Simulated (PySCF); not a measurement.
carbon disulfide (CS2), SMILES S=C=S. Atoms are numbered in the order given.

```xyz
3

S      0.0000     0.0000    -1.5527
C      0.0000     0.0000     0.0000
S      0.0000     0.0000     1.5527
```

Geometry optimised at B3LYP-D3(BJ)/def2-TZVP.

These are B3LYP/def2-TZVPD run with PySCF values and carry that method's errors.

Mulliken values depend strongly on the basis, most of all with diffuse functions as here. ESP charges are fitted to the potential on shells at 1.4 to 2.0 van der Waals radii. Atomic charges (e):

```tsv
atom	Mulliken	ESP fit	IAO	meta-Löwdin
S1	-0.29	0.06	___	0.09
C2	0.59	-0.13	___	-0.18
S3	-0.29	0.06	___	0.09
```

Question: Fill in the missing entries. (Estimate from the structure and the level; the computed values follow.)

Answer: 
- S1, IAO: 0.13
- C2, IAO: -0.27
- S3, IAO: 0.13
